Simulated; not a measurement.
Harmonic frequencies (cm⁻¹) at PBE0-D4/def2-TZVP from the program: 120, 219, 297, 391, 520, 817, 972, 1025, 1111, 1141, 1174, 1224, 1268, 1375, 1420, 1454, 1482, 1490, 1514, 1530, 2971, 2980, 3008, 3078, 3129, 3544, 3829.

Each molecule was computed in one conformer, which needn't be the lowest.

Q: Which molecule is it?
A. `CC1(Cl)C=C1`
B. `NCCO`
C. `CC(N)O`
D. `CNCO`

A: D.

Wall-clock times of runs on species here: PBE0-D4/def2-TZVP vibrational analysis (4 runs), 2.1 to 4.9 min each. They ran on 2 to 4 threads of various AMD EPYC and Arm Neoverse processors (where recorded). Some shared hosts; development build.
